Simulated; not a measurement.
**MgCl2 (SMILES [Cl][Mg][Cl]): B2PLYP-D4/cc-pVQZ (damping of pbe)**

What is the energy difference between two shapes of MgCl2 at B2PLYP-D4/cc-pVQZ (damping of pbe)? 

The results are computed with an electronic-structure code.

8 further runs of the same task are left out: 2 that didn't finish, 6 set aside as unsound or not needed.

### 1 The molecule

MgCl2 has 3 atoms, charge 0, and is taken as a singlet. SMILES: `[Cl][Mg][Cl]`. Geometry: relaxed at PBE0-D4/def2-TZVP.

Bond lengths: Cl1–Mg2 2.169 Å, Mg2–Cl3 2.169 Å. Angles: Cl1–Mg2–Cl3 179.9°.

### 2 A single-point energy at B2PLYP-D4/cc-pVQZ (damping of pbe)

The input, molecule.yaml:

```yaml
crystal:
  periodic: [false, false, false]
  atoms:
    - {symbol: Cl, position_ang: [0.464200, 2.042800, 0.469200]}
    - {symbol: Mg, position_ang: [-0.005100, -0.021200, -0.004700]}
    - {symbol: Cl, position_ang: [-0.470100, -2.086400, -0.477600]}
basis:
  gaussian: {orbitals: cc-pVQZ}
hamiltonian: {xc: {name: B2PLYP}, dispersion: {method: d4, functional: pbe}}
correlation: {electrons: outside_noble_gas}
```

Run with:

```bash
$ dft run molecule.yaml --threads 1 --pin off --max-ram 2610MiB --events-out events.jsonl --progress --plain --runs-dir runs
```

The program printed:

```text
Warning: RAYON_NUM_THREADS=1 ignored (pool sized by the plan → 1); use --threads N
Functional definition: B2PLYP
  name "B2PLYP"
  parameter a = 0.53
  parameter c = 0.27
  exchange = (1 - a)*b88_x + a*exact_x
  correlation = (1 - c)*lyp_c + c*(mp2_os + mp2_ss)
1048 factors; integrals over basis functions are off by at most 8.1e-4 eV
mean field evaluation 1: about -30480.3858 eV, gradient 2.2e1 eV
mean field evaluation 2: about -30480.4738 eV, gradient 2.2e1 eV
mean field evaluation 4: about -30481.8901 eV, gradient 7.8e-1 eV
mean field evaluation 8: about -30481.9043 eV, gradient 9.4e-2 eV
mean field evaluation 16: about -30481.9043 eV, gradient 9.3e-6 eV
mean field -30481.90434652 eV, -1120.1893233577 hartree, gradient 9.1e-6 eV, S^2 0.000000; 0 other end points of the search recorded, 0 dependent functions left out
15 core orbitals not correlated: weight in the atoms' cores, before any rotation towards them, 1.000 or more for the frozen orbitals, at most 0.000 for the correlated occupied ones
reference -30481.90449712 eV, -1120.1893288922 hartree; 8, 8 occupied and 154, 154 virtual orbitals, 1048 factors
second order -14.70265990 eV of doubles, -0.00000000 eV of singles
Total energy: -30485.92530767 eV, -1120.3370909546 hartree
```

It took 8.7 s on 1 thread of Arm Neoverse V1, shared host; peak memory 0.34 GiB.

### 3 The distorted shape at the same level

The input, molecule.yaml:

```yaml
crystal:
  periodic: [false, false, false]
  atoms:
    - {symbol: Cl, position_ang: [0.469386, 1.922384, 0.249304]}
    - {symbol: Mg, position_ang: [0.046154, -0.009605, -0.095758]}
    - {symbol: Cl, position_ang: [-0.502848, -1.882321, -0.386729]}
basis:
  gaussian: {orbitals: cc-pVQZ}
hamiltonian: {xc: {name: B2PLYP}, dispersion: {method: d4, functional: pbe}}
correlation: {electrons: outside_noble_gas}
```

Run with:

```bash
$ dft run molecule.yaml --threads 1 --pin off --max-ram 2610MiB --events-out events.jsonl --progress --plain --runs-dir runs
```

The program printed, shortened:

```text
Warning: RAYON_NUM_THREADS=1 ignored (pool sized by the plan → 1); use --threads N
[... 2 set-up lines as earlier in the session ...]
[...]
1048 factors; integrals over basis functions are off by at most 5.7e-4 eV
[...]
mean field -30481.30640012 eV, -1120.1673492330 hartree, gradient 4.0e-6 eV, S^2 0.000000; 0 other end points of the search recorded, 0 dependent functions left out
15 core orbitals not correlated: weight in the atoms' cores, before any rotation towards them, 0.999 or more for the frozen orbitals, at most 0.000 for the correlated occupied ones
reference -30481.30654732 eV, -1120.1673546425 hartree; 8, 8 occupied and 154, 154 virtual orbitals, 1048 factors
second order -14.63709889 eV of doubles, -0.00000000 eV of singles
Total energy: -30485.31466461 eV, -1120.3146502358 hartree
```

It took 9 s on 1 thread of Arm Neoverse V1, shared host; peak memory 0.35 GiB.

### 4 Summary of results

At B2PLYP-D4/cc-pVQZ (damping of pbe), 15 core orbitals frozen:

```
                              quantity           value
             first shape: total energy  -1120.33709 Eh
        first shape: dispersion energy    -4.93 kJ/mol
         distorted shape: total energy  -1120.31465 Eh
    distorted shape: dispersion energy    -5.41 kJ/mol
energy change with the atoms displaced        0.611 eV
```

**Reading.** With the atoms displaced the energy rises by 0.61 eV (14.1 kcal/mol). The first shape isn't relaxed at this level, so the change isn't measured from a minimum.
